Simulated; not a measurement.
Consider the formal exchange of groups at a C–C bond: `CCC(C)Cl` + `C=S` → `CCC=S` + `CCCl`.

Program: an electronic-structure code. Geometries: PBE0-D4/def2-TZVP. ΔE: electronic, gas phase. CBS: MP2 limit from def2 TZ/QZ plus the TZ coupled-cluster correction, frozen cores. This one scheme is used for every species. Functionals use def2-TZVPP. HSE06 is defined as in plane-wave codes. One conformer a species, not always the lowest.

```
   level  ΔE (kJ/mol)
HSE06-D4        -18.8
BHLYP-D4        -16.7
 ωB97X-V        -14.1
  B2PLYP        -18.1
```

(1) What does CCSD(T)/CBS give? (Best estimate.)

Largest T1 diagnostic among the species: 0.016.

Results:

(1) The program gave: -10.7 kJ/mol. The listed levels differ from it by -8.1, -6.0, -3.4, -7.4 kJ/mol.

From BLYP to BHLYP (50 % exact exchange), in def2-TZVPP and without D4, ΔE moves by +4.2 kJ/mol. In def2-TZVPP, CCSD(T) changes the Hartree–Fock value by +11.7 kJ/mol (the triples alone add +1.0 kJ/mol) and MP2 changes it by +10.1 kJ/mol.

CCSD(T)/CBS has its own doubt, a few kJ/mol and more with outer-core shells, so smaller differences from it don't rank the levels.

Wall-clock times of runs on species here (4 to 14 atoms): BHLYP-D4/def2-TZVPP single point (4 runs), 0.6 to 3.3 s each; PBE0-D4/def2-TZVP vibrational analysis (4 runs), 12 s to 3.1 min each. They ran on 2 to 4 threads of various AMD EPYC and Arm Neoverse processors. The hosts were shared, and the program was a development build.
